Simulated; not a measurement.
Input:

Input:
```yaml
crystal:
  periodic: [false, false, false]
  atoms:
    - {symbol: N, position_ang: [0.00073453, -0.00649234, 0.32080948]}
    - {symbol: O, position_ang: [0.02743334, 1.09989995, -0.11821611]}
    - {symbol: O, position_ang: [-0.02807606, -1.09421916, -0.16249219]}
basis:
  gaussian:
    orbitals: 6-31G
magnetization: {spin_polarized: true, initial_magnetization: 1}
correlation: {method: ccsd_t, electrons: outside_noble_gas}
```

### Question
Predict the final energy.

### Answer
-204.29699 Eh (CCSD(T)/6-31G). The basis has 27 functions. This is doublet NO2 with a frozen core, on the symmetric UHF reference (⟨S²⟩ = 0.77). That reference is a saddle point in orbital space: a slightly lower, more spin-contaminated UHF solution exists (⟨S²⟩ = 1.02), with nearly the same CCSD energy.
